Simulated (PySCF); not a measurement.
# Identify the compound

An unknown has the formula C4H7NO. Its calculated NMR data are:

¹H NMR (300 MHz, computed): δ 6.93 (m, 1H), 6.01 (m, 1H), 5.86 (m, 1H), 4.45 (br, 1H), 3.23 (d, J = 5.6 Hz, 3H).

¹³C{¹H} NMR (computed): δ 165.1 (C), 137.1 (CH2), 137.0 (CH), 26.4 (CH3).

PySCF 2.14 calculation with B3LYP/pcJ-1 coupling constants (spin–dipole term only in couplings to heteroatoms), NMR shieldings at PBE0/pcSseg-1/GIAO and geometry: GFN2-xTB; a single conformation, in vacuum, equivalent nuclei averaged, no relativistic terms.

Chemical shifts δ = σref − σ; ¹H, ¹³C against TMS, all at this level.

Question: Deduce the structure.

Answer: 
The formula gives 2 degrees of unsaturation (no ring in the answer). 4 carbon signals for 4 carbons: no two carbons are equivalent. Carbon types of the structure: 1 × C, 1 × CH, 1 × CH2, 1 × CH3, leaving 1 H on heteroatoms. δC 165.1: amide carbonyl carbon; it is a carbonyl in resonance with an O or N lone pair, the region of acids, esters and amides. δC 137.1: β carbon of a C=C–C=O unit; conjugation with the carbonyl draws π density from the β position. δC 137.0: α carbon of a C=C–C=O unit; as expected for a trigonal carbon in a double bond. δH 6.93, 6.01: hydrogen on a β carbon of a C=C–C=O unit; a vinylic proton, deshielded by the sp2 carbon and the C=C anisotropy. δH 5.86: hydrogen on an α carbon of a C=C–C=O unit; attached to an sp2 carbon and in the plane of the double bond. δH 4.45: hydrogen on an amide-type nitrogen; labile proton, position sensitive to the medium. δH 3.23: hydrogen on a methyl carbon bonded to N; its carbon carries N, which withdraws density.

Structure: `C=CC(=O)NC`.

This is the structure that produced the data.

Exchangeable OH/NH protons stand at their gas-phase positions; hydrogen bonding in a real sample shifts them, mostly to higher δ. Amide-type NH protons are broadened by 14N but still split neighbouring CH signals. Splittings below 1 Hz are ignored in the labels, and close J values are merged. Unscaled 3J(H,H) at this level run about 10 % above measured values. Shifts are as computed. Against solution values, carbons near 30 ppm lie about +3 ppm off and those near 130 ppm about +5 ppm. Of 1211 compounds with measured shifts, 218 miss one by over three times the rms of a fit or turn the order of signals round; such compounds aren't used in these exercises. The C=O carbon of an acid or of an amide with N–H lies up to 10 ppm further downfield in solution, through hydrogen bonding that the calculation lacks.

Wall times with 13 atoms in the input: PBE0/pcSseg-1 NMR shielding, 9.7 s; B3LYP/pcJ-1 indirect spin-spin coupling, 23 s. They ran on one thread (processor not recorded). The times give a sense of scale, and aren't a controlled comparison.
